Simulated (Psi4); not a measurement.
**TPSS/cc-pVDZ run of C3H6O (propionaldehyde)**

What is the vertical ionisation energy of C3H6O (propionaldehyde) at TPSS/cc-pVDZ? 

The calculation is run with Psi4 1.11.

4 further runs of the same task are left out: 4 set aside as unsound or not needed. Runs told in other sessions of the task aren't counted.

## Step 1: The system as given

C3H6O has 10 atoms, charge 0, and is taken as a singlet. SMILES: `CCC=O`. The shape is that of a PBE0-D4/def2-TZVP optimisation. This is one conformer, not always the lowest.

Bond lengths: C1–C2 1.524 Å, C2–C3 1.499 Å, C3–O4 1.200 Å, C1–H5 1.091 Å, C1–H6 1.093 Å, C1–H7 1.092 Å, C2–H8 1.091 Å, C2–H9 1.098 Å, C3–H10 1.115 Å. Some angles: C1–C2–C3 111.5°, C2–C3–O4 125.2°, C1–C2–H8 112.1°, C1–C2–H9 109.4°, C3–C2–H8 108.7°, C3–C2–H9 106.9°, C2–C1–H5 110.8°, C2–C1–H6 111.3°, C2–C1–H7 111.1°, C2–C3–H10 114.5°.

## Step 2: A single-point energy at TPSS/cc-pVDZ

c3h6o_ase.py reads:

```python
import numpy as np
from ase.calculators.psi4 import Psi4
from ase import Atoms

atoms = Atoms(['C', 'C', 'C', 'O', 'H', 'H', 'H', 'H', 'H', 'H'], positions=[
    [-0.707700, 0.551310, 0.734520],
    [0.009990, -0.611320, 0.059310],
    [0.904630, -0.138160, -1.046290],
    [0.876860, -0.536860, -2.177460],
    [-1.291210, 0.203260, 1.587990],
    [0.002580, 1.297550, 1.100060],
    [-1.389300, 1.048470, 0.041120],
    [-0.687970, -1.346680, -0.344940],
    [0.650120, -1.119310, 0.792320],
    [1.632020, 0.651720, -0.746620],
])
calc = Psi4(atoms=atoms, method='tpss', basis='cc-pVDZ', memory='2200MB', num_threads=1, charge=0, multiplicity=1, label='calc', reference='rks')
calc.psi4.set_options({'puream': True, 'e_convergence': 1e-09, 'd_convergence': 1e-08, 'scf_type': 'pk', 'dft_radial_points': 99, 'dft_spherical_points': 590})
atoms.calc = calc

print(f'energy: {atoms.get_potential_energy():.6f} eV')
```

Started as:

```
python c3h6o_ase.py
```

calc.dat:

```text
[...]
  Running in c1 symmetry.
[...]
  Nuclear repulsion =  117.065189229415580
[...]
  Multiplicity = 1
[...]
  Nalpha       = 16
  Nbeta        = 16
[...]
    Number of basis functions: 86
[...]
   @RKS iter   1:  -192.81331062452460   -1.87261e-01   9.75542e-03 DIIS/ADIIS
[...]
   @RKS iter  12:  -193.18221457572258   -3.18323e-12   3.31059e-09 DIIS
[...]
    Orbital Energies [Eh]
    ---------------------
    Doubly Occupied:
       1A    -18.892509     2A    -10.079265     3A    -10.010650
       4A    -10.009391     5A     -0.978865     6A     -0.736073
       7A     -0.611182     8A     -0.526298     9A     -0.436857
      10A     -0.406246    11A     -0.395648    12A     -0.364675
      13A     -0.343461    14A     -0.328952    15A     -0.316451
      16A     -0.204469
[...]
  @RKS Final Energy:  -193.18221457572258
   => Energetics <=
    Nuclear Repulsion Energy =            117.0651892294155800
    One-Electron Energy =                -492.5792346986623897
    Two-Electron Energy =                 209.4948420991353544
    DFT Exchange-Correlation Energy =     -27.1630112056111308
    Empirical Dispersion Energy =           0.0000000000000000
    VV10 Nonlocal Energy =                  0.0000000000000000
    Total Energy =                       -193.1822145757225826
[...]
 Multipole Moments:
 ------------------------------------------------------------------------------------
     Multipole            Electronic (a.u.)      Nuclear  (a.u.)        Total (a.u.)
 ------------------------------------------------------------------------------------
 L = 1.  Multiply by 2.5417464519 to convert [e a0] to [Debye]
 Dipole X            :          2.3407487           -2.5070238           -0.1662751
 Dipole Y            :         -1.4753120            1.6781504            0.2028384
 Dipole Z            :         -4.7514613            5.7019144            0.9504530
 Magnitude           :                                                    0.9859776
[...]
```

On the terminal:

```text
energy: -5256.755814 eV
```

Wall time 50 s (1 thread of AMD EPYC 9R45 (Zen 5), shared host); peak memory 1.4 GiB.

## Step 3: The doublet cation: energy and forces at UTPSS/cc-pVDZ

job.dat reads:

```
memory 2.2 GB

molecule {
  1 2
  C     -0.707700     0.551310     0.734520
  C      0.009990    -0.611320     0.059310
  C      0.904630    -0.138160    -1.046290
  O      0.876860    -0.536860    -2.177460
  H     -1.291210     0.203260     1.587990
  H      0.002580     1.297550     1.100060
  H     -1.389300     1.048470     0.041120
  H     -0.687970    -1.346680    -0.344940
  H      0.650120    -1.119310     0.792320
  H      1.632020     0.651720    -0.746620
  symmetry c1
}

set globals {
  reference            uks
  puream               true
  e_convergence        1e-09
  d_convergence        1e-08
  scf_type             pk
  dft_radial_points    99
  dft_spherical_points 590
  maxiter              100
}

e, wfn = gradient('tpss/cc-pVDZ', return_wfn=True)
oeprop(wfn, 'MULLIKEN_CHARGES', 'WIBERG_LOWDIN_INDICES', 'DIPOLE')
```

Started as:

```
psi4 -n 1 job.dat job.out
```

job.out:

```text
[...]
  Running in c1 symmetry.
[...]
  Nuclear repulsion =  117.065189229415580
[...]
  Multiplicity = 2
[...]
  Nalpha       = 16
  Nbeta        = 15
[...]
    Number of basis functions: 86
[...]
   @UKS iter   1:  -192.56114159212402    6.49083e-02   8.21312e-03 ADIIS/DIIS
[...]
   @UKS iter  15:  -192.83574865057338   -1.13687e-12   2.86858e-09 DIIS
[...]
   @S^2 Observed:                7.546617498E-01
[...]
  @UKS Final Energy:  -192.83574865057338
   => Energetics <=
    Nuclear Repulsion Energy =            117.0651892294155800
    One-Electron Energy =                -483.8466594950140234
    Two-Electron Energy =                 200.7359052953789273
    DFT Exchange-Correlation Energy =     -26.7901836803538700
    Empirical Dispersion Energy =           0.0000000000000000
    VV10 Nonlocal Energy =                  0.0000000000000000
    Total Energy =                       -192.8357486505733789
  UHF NO Occupations:
  HONO-2 :   14  A 1.9992335
  HONO-1 :   15  A 1.9991267
[...]
  -Total Gradient:
     Atom            X                  Y                   Z
    ------   -----------------  -----------------  -----------------
       1       -0.009169833441    -0.015051731935     0.011309269527
       2        0.026857448040     0.011967897102    -0.017436336362
       3       -0.010785370239    -0.005970181302    -0.002131833091
       4        0.000702220495     0.002591402893     0.008734514834
       5        0.005297780057     0.010331263405    -0.006635796010
       6       -0.004241168020    -0.004603957198    -0.004189878540
       7        0.007250951223    -0.002716235162     0.003315839971
       8        0.003114992985     0.005263969183     0.005013799400
       9       -0.012821662443     0.002603917341    -0.000716258313
      10       -0.006205975565    -0.004417813434     0.002739728311
[...]
 Multipole Moments:
 ------------------------------------------------------------------------------------
     Multipole            Electronic (a.u.)      Nuclear  (a.u.)        Total (a.u.)
 ------------------------------------------------------------------------------------
 L = 1.  Multiply by 2.5417464519 to convert [e a0] to [Debye]
 Dipole X            :          2.8454096           -2.5070238            0.3383859
 Dipole Y            :         -1.4670196            1.6781504            0.2111308
 Dipole Z            :         -5.1131033            5.7019144            0.5888111
 Magnitude           :                                                    0.7111819
[...]
```

It took 1.7 min on 1 thread of AMD EPYC 9R45 (Zen 5), shared host; peak memory 1.4 GiB.

## Step 4: What came out

Level: TPSS/cc-pVDZ.

| quantity | value |
| --- | --- |
| singlet C3H6O: total energy | -193.18221 Eh |
| singlet C3H6O: dipole moment | 2.51 D |
| singlet C3H6O: HOMO energy | -5.56 eV |
| singlet C3H6O: LUMO energy | -1.37 eV |
| singlet C3H6O: HOMO–LUMO gap | 4.20 eV |
| doublet cation: total energy | -192.83575 Eh |
| doublet cation: HOMO energy (highest over α and β) | -14.59 eV |
| doublet cation: LUMO energy (lowest over α and β) | -13.15 eV |
| doublet cation: ⟨S²⟩ | 0.755 |
| doublet cation: largest force on an atom | 1.758 eV/Å |
| vertical ionisation energy (to the doublet cation) | 9.428 eV |

In words: The vertical ionisation energy comes to 9.43 eV (910 kJ/mol). −ε(HOMO) before ionisation, 5.56 eV, is 3.86 eV below this ionisation energy.
